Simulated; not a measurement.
# SiP2H (quartet): relaxing a cheap start

The runs use an electronic-structure code, Gaussian basis; UKS PBE0/def2-TZVP.

## (1) The starting structure

4 atoms, charge 0, spin multiplicity 4.

Atoms are counted from 1 here; the program's logs count them from 0.

Bond lengths: P1–P2 2.065 Å, P1–H4 1.387 Å, P2–Si3 2.205 Å. Angles: P2–P1–H4 94.9°, P1–P2–Si3 101.6°.

Coordinates:

```
P    -1.56891   -0.36932   -0.00371
P     0.07834    0.87533    0.00732
Si    1.73347   -0.58180   -0.00415
H    -2.49680    0.66188    0.00450
```

The start was built by rule and, where that kept it together, relaxed with GFN2-xTB. Sticks and bond lists go by distance. 

## (2) Relaxation

in.yaml

```yaml
crystal:
  periodic: [false, false, false]
  atoms:
    - {symbol: P, position_ang: [-1.568908, -0.369323, -0.003708]}
    - {symbol: P, position_ang: [0.078335, 0.875332, 0.007320]}
    - {symbol: Si, position_ang: [1.733467, -0.581800, -0.004145]}
    - {symbol: H, position_ang: [-2.496802, 0.661882, 0.004504]}
basis:
  gaussian: {orbitals: def2-TZVP}
magnetization: {spin_polarized: true, initial_magnetization: 3}
hamiltonian: {xc: pbe0}
relax: {f_tol: 0.004, max_steps: 80}
```

The run is started by

```
dft run in.yaml --threads 1 --pin off --events-out ev --progress --plain --max-ram 2176MiB
```

Q: Estimate wall time and peak memory on 1 thread of Arm Neoverse V1, shared host.

About 41 s, with a peak of 0.27 GiB.
